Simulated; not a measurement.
System: 1T (CdI2-type) TaSe2 (undistorted form, which takes a superstructure on cooling). Method: r²SCAN (PAW).

Input:

Input:
```yaml
crystal:
  lattice:
    - [3.5063487125, 0.0, 0.0]
    - [-1.7531743563, 3.0365870596, 0.0]
    - [0.0, 0.0, 6.5537292973]
  atoms:
    - { symbol: Ta, position: [0.0, 0.0, 0.0] }
    - { symbol: Se, position: [0.3333333333, 0.6666666667, 0.2484167543] }
    - { symbol: Se, position: [0.6666666667, 0.3333333333, 0.7515832457] }
basis:
  ecutwfc: 560
  ecutrho_ratio: 4
  xc_grid: 3
kpoints:
  mp_grid: { grid: [18, 18, 10] }
hamiltonian:
  xc: r2scan
  dispersion: none
  pseudopotentials: { kind: paw }
scf:
  occupations: { method: fermi_dirac, width: 0.05 }
  convergence: { dr2_threshold: 0.0000000003 }
output:
  forces: true
  stress: true
  eigenvalues: true
```

Output (set-up and result lines):

```
Crystal: 3 atoms, lattice volume = 69.780 Å³
Basis set: ecut = 560 eV, 2077 PW (Γ), exchange–correlation on 90×90×162 points (27 copies of the dense FFT grid, shifted against one another)
Bands: 27, of which v1, the nominal top of the filled ones, is band 23 counted from 1 (22 counted from 0)
Symmetry: 12 space group operations
Space group: P-3m1 (ITA 164), of the structure as read, at distance tolerance 4.1e-5 Å
k-points: 330 of 3240
Functional: x = r2scan, c = r2scan; τ floored in thin density (d = 2e-4 eV/Å³)
SCF iter   1: F=—  HF=-20903.285016 eV  |F-HF|=—  |Δ(HF+E_count)|=         —  Δρ=6.43e-3  dr2=8.19e-2  dr2_τ=2.03e-2
SCF iter   2: F=—  HF=-20903.310218 eV  |F-HF|=—  |Δ(HF+E_count)|=   2.52e-2  Δρ=3.31e-3  dr2=1.14e-2  dr2_τ=2.51e-3
  ...
SCF iter   8: F=—  HF=-20903.308493 eV  |F-HF|=—  |Δ(HF+E_count)|=   3.17e-8  Δρ=1.35e-6  dr2=7.19e-10  dr2_τ=1.42e-10
SCF iter   9: F=-20903.308493 eV  HF=-20903.308493 eV  |F-HF|=8.37e-11  |Δ(HF+E_count)|=   2.04e-9  Δρ=2.53e-7  dr2=3.38e-11  dr2_τ=1.16e-12
SCF 1 converged in 9 iterations: F = -20903.308493 eV  dr2 = 3.38e-11
SCF converged after 9 iterations
Free energy (F): -20903.308493 eV
Internal energy: -20903.294570 eV  (E = F + TS)
E sigma→0 (E₀):  -20903.301531 eV
Fermi energy:    10.832243 eV
--- Forces (eV/Å), atoms counted from 1 ---
  atom   1  Ta     0.00000000     0.00000000    -0.00000000
  atom   2  Se    -0.00000000     0.00000000    -0.00014496
  atom   3  Se     0.00000000    -0.00000000     0.00014496
--- Stress (GPa, compression-positive) ---
       -0.000214      -0.000000       0.000000
       -0.000000      -0.000214       0.000000
        0.000000       0.000000       0.006578
  P = ⅓ Tr σ = 0.0020 GPa (0.020 kbar)
```

The PAW data were made under PBE.

Note: the cell comes from a level without a dispersion term, which matters for the spacing of layers, chains or molecules. Note: the cell has widely spaced layers and the level no dispersion term, so their spacing and the moduli can rest on weak binding.
